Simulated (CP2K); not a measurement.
# C3H3NS (thiazole) at HF/STO-3G

What is the vertical singlet–triplet gap of C3H3NS (thiazole) at HF/STO-3G? 

The calculation is run with CP2K 2026.2.

1 further run of the same task is left out (set aside as unsound or not needed).

### 1 The molecule

C3H3NS has 8 atoms, charge 0, and is taken as a singlet. SMILES: `c1cscn1`. The coordinates come from a PBE0-D4/def2-TZVP relaxation.

Bond lengths: C1–C2 1.361 Å, C2–S3 1.704 Å, S3–C4 1.716 Å, C1–N5 1.363 Å, C4–N5 1.296 Å, C1–H6 1.082 Å, C2–H7 1.079 Å, C4–H8 1.082 Å. Some angles: C1–C2–S3 109.5°, C2–C1–N5 115.8°, C2–S3–C4 89.4°, S3–C4–N5 115.0°, C1–N5–C4 110.4°, C1–C2–H7 128.7°, S3–C2–H7 121.8°, C2–C1–H6 124.8°, N5–C1–H6 119.4°, S3–C4–H8 121.0°.

### 2 The energy at HF/STO-3G

Contents of molecule.xyz:

```xyz
8

C     -0.315900     0.794600     0.466600
C      0.996500     0.480400     0.288700
S      1.117900    -0.982000    -0.578300
C     -0.594400    -1.067400    -0.640100
N     -1.212700    -0.085900    -0.061700
H     -0.675700     1.673200     0.985500
H      1.870300     1.021500     0.615600
H     -1.093800    -1.891400    -1.132100
```

Contents of gas.inp:

```
&GLOBAL
  PROJECT_NAME gas
  RUN_TYPE ENERGY
  PRINT_LEVEL MEDIUM
&END GLOBAL

&FORCE_EVAL
  METHOD QUICKSTEP
  &DFT
    BASIS_SET_FILE_NAME ./sto_3g.basis
    POTENTIAL_FILE_NAME POTENTIAL
    ! Quickstep
    &QS
      METHOD GAPW
      EPS_DEFAULT 1.0E-10
    &END QS
    ! plane-wave cutoff in Ry
    &MGRID
      CUTOFF 280
      REL_CUTOFF 50
      NGRIDS 4
    &END MGRID
    &POISSON
      PERIODIC NONE
      POISSON_SOLVER MULTIPOLE
    &END POISSON
    &SCF
      SCF_GUESS ATOMIC
      EPS_SCF 1.0E-07
      MAX_SCF 80
      ADDED_MOS 10
      &DIAGONALIZATION
        ALGORITHM STANDARD
      &END DIAGONALIZATION
      &MIXING
        METHOD DIRECT_P_MIXING
        ALPHA 0.4
      &END MIXING
    &END SCF
    ! functional
    &XC
      &XC_FUNCTIONAL NONE
      &END XC_FUNCTIONAL
      &HF
        FRACTION 1
        &SCREENING
          EPS_SCHWARZ 1.0E-10
        &END SCREENING
        &MEMORY
          MAX_MEMORY 1050
        &END MEMORY
      &END HF
    &END XC
    &PRINT
      &MOMENTS
        PERIODIC F
        REFERENCE COM
        MAX_MOMENT 1
      &END MOMENTS
      &MO ON
        ENERGIES T
        OCCUPATION_NUMBERS T
        NDIGITS 6
        &EACH
          QS_SCF 0
        &END EACH
        ADD_LAST NUMERIC
      &END MO
      &LOWDIN ON
      &END LOWDIN
      &HIRSHFELD OFF
      &END HIRSHFELD
    &END PRINT
  &END DFT
  ! structure
  &SUBSYS
    &CELL
      ABC 10.1 10.6 9.1
      PERIODIC NONE
    &END CELL
    &TOPOLOGY
      COORD_FILE_NAME molecule.xyz
      COORD_FILE_FORMAT XYZ
      &CENTER_COORDINATES
      &END CENTER_COORDINATES
    &END TOPOLOGY
    &KIND C
      BASIS_SET STO-3G
      POTENTIAL ALL
      LEBEDEV_GRID 194
      RADIAL_GRID 100
    &END KIND
    &KIND S
      BASIS_SET STO-3G
      POTENTIAL ALL
      LEBEDEV_GRID 194
      RADIAL_GRID 100
    &END KIND
    &KIND N
      BASIS_SET STO-3G
      POTENTIAL ALL
      LEBEDEV_GRID 194
      RADIAL_GRID 100
    &END KIND
    &KIND H
      BASIS_SET STO-3G
      POTENTIAL ALL
      LEBEDEV_GRID 194
      RADIAL_GRID 100
    &END KIND
  &END SUBSYS
&END FORCE_EVAL
```

Launch:

```
$ OMP_NUM_THREADS=1 cp2k.psmp -i gas.inp -o gas.out
```

What it wrote, cut to the lines that bear on the results:

```text
CP2K| version string:                                       CP2K version 2026.2
[...]
 GLOBAL| Method name                                                        CP2K
[...]
 GLOBAL| Run type                                                         ENERGY
[...]
 DFT| Spin restricted Kohn-Sham (RKS) calculation                            RKS
 DFT| Multiplicity                                                             1
[...]
 DFT| Charge                                                                   0
[...]
 QS| Method:                                                                GAPW
[...]
 QS| Density cutoff [a.u.]:                                                140.0
[...]
 QS| Relative density cutoff [a.u.]:                                        25.0
[...]
                             - Atoms:                                          8
[...]
                             - Spherical basis functions:                     32
[...]
 Number of electrons:                                                         44
[...]
     1 P_Mix/Diag. 0.40E+00    1.0     1.17050781      -561.0878123354 -5.61E+02
[...]
    19 DIIS/Diag.  0.13E-06    0.2     0.00000009      -560.8473236151 -7.96E-13
  *** SCF run converged in    19 steps ***
[...]
  Overlap energy of the core charge distribution:               0.00000743802348
  Self energy of the core charge distribution:               -311.31273060578644
  Core Hamiltonian energy:                                   -248.61137382966089
  Hartree energy:                                              95.22681169622201
  Exchange-correlation energy:                                  0.00000000000000
  Hartree-Fock Exchange energy:                               -48.47533386939163
[...]
                     Mulliken Population Analysis
 #  Atom  Element  Kind  Atomic population                           Net charge
       1     C        1          6.000722                             -0.000722
       2     C        1          6.190705                             -0.190705
       3     S        2         15.718688                              0.281312
       4     C        1          6.073268                             -0.073268
       5     N        3          7.260722                             -0.260722
       6     H        4          0.925492                              0.074508
       7     H        4          0.916306                              0.083694
       8     H        4          0.914098                              0.085902
 # Total charge                             44.000000                  0.000000
[...]
  Dipole moment [Debye]
    X=  0.2022903E+01 Y= -0.4111282E+00 Z= -0.2314335E+00  Total=      2.0771916
 ENERGY| Total FORCE_EVAL ( QS ) energy [hartree]           -560.847323615086225
[...]
```

Wall time 6.3 s (1 thread of Arm Neoverse V1, shared host); peak memory 0.51 GiB.

### 3 The triplet

Contents of job.inp:

```
&GLOBAL
  PROJECT_NAME job
  RUN_TYPE ENERGY
  PRINT_LEVEL MEDIUM
&END GLOBAL

&FORCE_EVAL
  METHOD Quickstep
  &DFT
    BASIS_SET_FILE_NAME ./sto_3g.basis
    POTENTIAL_FILE_NAME POTENTIAL
    CHARGE 0
    MULTIPLICITY 3
    UKS T
    &QS
      METHOD GAPW
      EPS_DEFAULT 1.0E-10
    &END QS
    &MGRID
      CUTOFF 280
      REL_CUTOFF 50
      NGRIDS 4
    &END MGRID
    &POISSON
      PERIODIC NONE
      POISSON_SOLVER MULTIPOLE
    &END POISSON
    &SCF
      SCF_GUESS ATOMIC
      EPS_SCF 1.0E-06
      MAX_SCF 50
      &OT ON
        MINIMIZER DIIS
        PRECONDITIONER FULL_ALL
      &END OT
      &OUTER_SCF
        EPS_SCF 1.0E-06
        MAX_SCF 8
      &END OUTER_SCF
    &END SCF
    &XC
      &XC_FUNCTIONAL NONE
      &END XC_FUNCTIONAL
      &HF
        FRACTION 1
        &SCREENING
          EPS_SCHWARZ 1.0E-10
          SCREEN_ON_INITIAL_P F
        &END SCREENING
        &INTERACTION_POTENTIAL
          POTENTIAL_TYPE COULOMB
        &END INTERACTION_POTENTIAL
        &MEMORY
          MAX_MEMORY 1050
        &END MEMORY
      &END HF
    &END XC
    &PRINT
      &MOMENTS
        PERIODIC F
        REFERENCE COM
        MAX_MOMENT 1
      &END MOMENTS
      &MO_CUBES
        NLUMO 1
        NHOMO -1
        WRITE_CUBE F
      &END MO_CUBES
      &LOWDIN ON
      &END LOWDIN
      &HIRSHFELD OFF
      &END HIRSHFELD
      &MO_MOLDEN ON
        NDIGITS 8
        NLUMO 1
      &END MO_MOLDEN
    &END PRINT
  &END DFT
  &SUBSYS
    &CELL
      ABC [angstrom] 10.1 10.6 9.1
      PERIODIC NONE
    &END CELL
    &COORD
      SCALED T
      C    0.43616832   0.58525472   0.55932967
      C    0.56610891   0.55561321   0.53978022
      S    0.57812871   0.41765094   0.44450549
      C    0.40859406   0.40959434   0.43771429
      N    0.34737624   0.50218868   0.50127473
      H    0.40054455   0.66814151   0.61635165
      H    0.65262376   0.60666038   0.57570330
      H    0.35914851   0.33185849   0.38364835
    &END COORD
    &KIND C
      BASIS_SET STO-3G
      POTENTIAL ALL
      LEBEDEV_GRID 194
      RADIAL_GRID 100
    &END KIND
    &KIND S
      BASIS_SET STO-3G
      POTENTIAL ALL
      LEBEDEV_GRID 194
      RADIAL_GRID 100
    &END KIND
    &KIND N
      BASIS_SET STO-3G
      POTENTIAL ALL
      LEBEDEV_GRID 194
      RADIAL_GRID 100
    &END KIND
    &KIND H
      BASIS_SET STO-3G
      POTENTIAL ALL
      LEBEDEV_GRID 194
      RADIAL_GRID 100
    &END KIND
  &END SUBSYS
&END FORCE_EVAL
```

Launch:

```
$ OMP_NUM_THREADS=1 cp2k.psmp job.inp > job.out
```

What it wrote, cut to the lines that bear on the results:

```text
CP2K| version string:                                       CP2K version 2026.2
[...]
 GLOBAL| Method name                                                        CP2K
[...]
 GLOBAL| Run type                                                         ENERGY
[...]
 DFT| Spin unrestricted (spin-polarized) Kohn-Sham calculation               UKS
 DFT| Multiplicity                                                             3
[...]
 DFT| Charge                                                                   0
[...]
 QS| Method:                                                                GAPW
[...]
 QS| Density cutoff [a.u.]:                                                140.0
[...]
 QS| Relative density cutoff [a.u.]:                                        25.0
[...]
                             - Atoms:                                          8
[...]
                             - Spherical basis functions:                     32
[...]
 Number of electrons:                                                         23
[...]
     1 OT DIIS     0.15E+00    1.1     0.21878052      -545.0195031599 -5.45E+02
[...]
    36 OT DIIS     0.15E+00    0.4     0.00000085      -560.7274676995 -4.36E-10
  *** SCF run converged in    36 steps ***
[...]
  Overlap energy of the core charge distribution:               0.00000743802373
  Self energy of the core charge distribution:               -311.31273060578644
  Core Hamiltonian energy:                                   -248.06843225778374
  Hartree energy:                                              94.94141502217406
  Exchange-correlation energy:                                  0.00000000000000
  Hartree-Fock Exchange energy:                               -48.71516448599122
[...]
  Dipole moment [Debye]
    X=  0.1380972E+01 Y=  0.4007492E+00 Z=  0.2476847E+00  Total=      1.4591196
[...]
 HOMO - LUMO gap [eV] :   11.840152
 ENERGY| Total FORCE_EVAL ( QS ) energy [hartree]           -560.727467699516183
[...]
```

Run time: 35 s. Hardware: 1 thread of Arm Neoverse V1, shared host; peak memory 0.54 GiB.

### 4 Summary of results

Level: HF/STO-3G.

```
                                        quantity          value
                           singlet: total energy  -560.84732 Eh
                          singlet: dipole moment         2.08 D
                            singlet: HOMO energy       -7.62 eV
                            singlet: LUMO energy        6.68 eV
                          singlet: HOMO–LUMO gap       14.31 eV
                           triplet: total energy  -560.72747 Eh
                          triplet: dipole moment         1.46 D
     triplet: HOMO energy (highest over α and β)       -4.44 eV
      triplet: LUMO energy (lowest over α and β)        3.85 eV
                                   triplet: ⟨S²⟩          2.303
vertical energy of the triplet above the singlet       3.261 eV
```

In words: At this shape the triplet lies 3.26 eV (75 kcal/mol) above the singlet. In a minimal basis such a difference can be off by several eV, whatever the method. ⟨S²⟩ (triplet) is 2.30 where a pure triplet has 2.00: the reference is spin-contaminated.
